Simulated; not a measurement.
A nudged elastic band was laid between two geometries of H4Si + H5NSi (12 atoms, charge 0, multiplicity 1).

These are results of RKS B3LYP-D4/6-31G* in the program, not measurements.

```json
{
 "movable images": "5",
 "climbing image": "yes",
 "spring": "5.0 eV/Å²",
 "optimiser": "quadratic models (default)",
 "start path": "through a guess of the saddle point",
 "force threshold": "0.03 eV/Å",
 "iteration limit": "60",
 "end points": "relaxed"
}
```

First end point:

```xyz
12
Properties=species:S:1:pos:R:3
Si 0.391 0.122 -0.223
H 0.744 -0.395 1.123
H 1.659 0.312 -0.988
H -0.282 1.441 -0.134
H -0.444 -0.854 -0.967
N -2.260 -0.348 1.420
H -2.892 -0.732 0.727
Si -2.707 1.144 2.203
H -3.848 1.066 3.168
H -1.520 1.636 2.950
H -3.093 2.105 1.136
H -1.887 -1.097 1.993
```

Last end point:

```xyz
12
Properties=species:S:1:pos:R:3
Si -0.435 0.507 -0.395
H -0.695 -2.347 2.652
H 0.608 1.258 0.346
H -0.735 1.252 -1.652
H 0.073 -0.835 -0.789
N -1.806 0.317 0.665
H -2.469 -0.401 0.388
Si -2.339 1.370 1.947
H -2.934 0.562 3.046
H -1.151 2.112 2.437
H -3.368 2.365 1.526
H -0.889 -1.761 2.235
```

Which bonds break or form, and what moves?

Bonds broken: Si1–H2, N6–H12. Bonds formed: Si1–N6, H2–H12. H4Si + H5NSi becomes H2 + H7NSi2.

Give the energies along the band, and the barrier.

It converged. The highest image is number 2 of 0 to 6, 2.04 eV above the first end and 2.26 eV above the last; the last end lies 0.22 eV below the first. Neighbouring images differ by up to 1.9 eV, so the band resolves the path poorly. A vibrational analysis at the climbing image gives one clearly imaginary mode, 1455i cm⁻¹: a first-order saddle point. The orbitals stay closed-shell, which can raise the energy where a bond breaks towards radicals; this wasn't checked here.

| image | path coordinate (Å) | energy (eV) | Si1–H2 (Å) | N6–H12 (Å) | Si1–N6 (Å) |
| --- | --- | --- | --- | --- | --- |
| 0 | 0.00 | 0.00 | 1.48 | 1.01 | 3.15 |
| 1 | 1.73 | 0.34 | 1.49 | 1.01 | 2.93 |
| 2 | 3.46 | 2.04 | 1.90 | 1.20 | 1.92 |
| 3 | 4.39 | 0.18 | 2.58 | 1.99 | 1.76 |
| 4 | 5.32 | -0.19 | 3.40 | 2.60 | 1.74 |
| 5 | 6.25 | -0.21 | 3.91 | 2.79 | 1.74 |
| 6 | 7.18 | -0.22 | 4.18 | 2.76 | 1.74 |

What is the geometry of the highest image?


```xyz
12
Properties=species:S:1:pos:R:3
Si -0.359 0.098 -0.079
H 0.103 -1.138 1.293
H 0.748 0.938 0.435
H -1.104 1.060 -0.980
H -0.047 -1.012 -1.012
N -1.847 -0.115 1.119
H -2.606 -0.637 0.672
Si -2.406 1.250 2.139
H -3.551 0.790 2.960
H -1.252 1.609 2.994
H -2.813 2.407 1.306
H -1.006 -0.848 1.561
```

The band took 29 iterations and about 4 core-minutes.

Run time: 4.3 min on 1 thread of Intel(R) Xeon(R) 6975P-C (Granite Rapids) (shared host), peak memory 0.16 GiB.
